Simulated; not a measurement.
Relaxation of C₅H₁₁N (17 atoms, charge 0, multiplicity 1), to a largest force component of 0.02 eV/Å in at most 50 steps.

All numbers below come from an electronic-structure code, RKS PBE0-D4/STO-3G.

```xyz
17
Properties=species:S:1:pos:R:3:forces:R:3
C -0.179 -2.677 -0.970 -1.35 2.59 -1.43
C -0.549 -1.878 0.292 0.08 -0.24 0.98
C 0.222 -0.602 0.333 4.60 -7.47 1.16
N -0.255 0.553 0.270 -3.99 6.03 -1.78
C 0.606 1.663 0.317 1.99 5.45 1.46
C -0.193 2.974 0.235 -0.35 -0.52 1.20
H -0.453 -2.032 -1.861 0.25 -0.95 0.87
H 0.877 -2.859 -1.047 0.86 -0.58 0.23
H -0.792 -3.549 -0.982 -0.31 -1.47 -0.29
H -0.276 -2.479 1.189 -0.17 0.11 -0.25
H -1.625 -1.645 0.364 0.03 -0.26 -0.29
H 1.370 -0.700 0.458 -2.18 0.41 -0.20
H 1.270 1.650 -0.511 2.36 -1.20 -1.23
H 1.135 1.671 1.296 0.64 -0.14 -0.44
H -1.171 1.042 0.324 -1.67 -1.03 0.73
H -0.748 3.035 -0.684 -0.50 -0.17 -1.05
H 0.485 3.853 0.278 -0.30 -0.55 0.33
```

Q: Where does it end, and by what steps?

A: It converged. Limits of this set-up: minimal basis. After 31 steps the energy has fallen by 6.575 eV; H15 moved furthest, 2.01 Å. Parted: N4–H15. Joined: C6–H15.

| step | energy less start (eV) | largest force component (eV/Å) | accepted |
| --- | --- | --- | --- |
| 0 | 0.0000 | 7.474 | yes |
| 2 | -1.6875 | 0.920 | yes |
| 4 | -2.0643 | 1.155 | yes |
| 6 | -2.9874 | 3.182 | yes |
| 8 | -5.2148 | 2.171 | yes |
| 10 | -6.0884 | 0.700 | yes |
| 12 | -6.3721 | 0.516 | yes |
| 14 | -6.4596 | 0.424 | yes |
| 16 | -6.4609 | 0.409 | no |
| 18 | -6.5120 | 0.165 | yes |
| 20 | -6.5277 | 0.435 | yes |
| 22 | -6.5401 | 0.314 | yes |
| 24 | -6.5623 | 0.216 | yes |
| 26 | -6.5698 | 0.115 | yes |
| 28 | -6.5723 | 0.127 | yes |
| 30 | -6.5745 | 0.029 | yes |
| 31 | -6.5746 | 0.012 | yes |

```xyz
17
Properties=species:S:1:pos:R:3
C 0.073 -2.977 -0.727
C -0.740 -1.874 -0.008
C 0.062 -0.582 0.136
N -0.359 0.521 -0.418
C 0.565 1.697 -0.178
C -0.200 2.809 0.576
H 0.337 -2.661 -1.745
H 1.000 -3.194 -0.181
H -0.514 -3.902 -0.793
H -1.025 -2.233 0.995
H -1.662 -1.655 -0.566
H 1.006 -0.663 0.713
H 0.872 2.074 -1.170
H 1.476 1.413 0.382
H -0.498 2.462 1.574
H -1.103 3.089 0.021
H 0.436 3.696 0.689
```

Whether the end is a true minimum wasn't checked by a vibrational analysis.

Run time: 110 s on 1 thread of Arm Neoverse V1 (shared host), peak memory 0.12 GiB.
